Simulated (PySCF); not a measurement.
Match the barriers

Saddle point of C₂H₃Cl₂F, singlet (C₂H₃Cl₂F (CC(F)(Cl)Cl) → C₂H₂Cl₂ (C=C(Cl)Cl) + HF; bonds formed: F1–H8; bonds broken: F1–C2, C5–H8), PBE0-D4/def2-TZVP structure:

F1  (-0.660, -1.005, 1.323)
C2  (-0.181, -0.363, -0.512)
Cl3  (0.739, -1.688, -1.028)
Cl4  (-1.739, -0.252, -1.167)
C5  (0.425, 0.743, 0.119)
H6  (1.508, 0.762, 0.105)
H7  (-0.090, 1.690, 0.011)
H8  (-0.002, 0.114, 1.149)
(Å)

Computed with PySCF 2.14 with density fitting (its default auxiliary sets; JK sets also for MP2 and CCSD(T)) (basis: def2-TZVPP, with def2-QZVPP for the basis limit); correlated methods freeze the cores. Extrapolation: Hartree–Fock as exp(−7.88 √X), correlation as X^−2.97. Four methods, as single points on the PBE0-D4 structures, gave these electronic barriers from the start structure: 239.3, 278.0, 294.8, 362.1 kJ/mol.

Task: The methods were, in alphabetical order, CCSD(T), HF, PBE-D4, PBE0-D4. Which gave which? (Judge from chemistry; the calculation decides.)

Result: The calculation gives: PBE-D4 239.3; PBE0-D4 278.0; CCSD(T) 294.8; HF 362.1 kJ/mol. For comparison, CCSD(T) at an estimated basis limit (MP2 extrapolated from triple and quadruple zeta, plus CCSD(T) − MP2 in triple zeta) gives 290.6 kJ/mol.

The T1 diagnostic stays at or below 0.019.

For scale, one of the runs: CCSD(T)/def2-TZVPP, 219 basis functions, launched by `OMP_NUM_THREADS=4 python run.py`. Time: 21 min of wall clock on 4 CPU threads of an Intel Xeon; the host was shared. Peak host memory: 4 GiB.
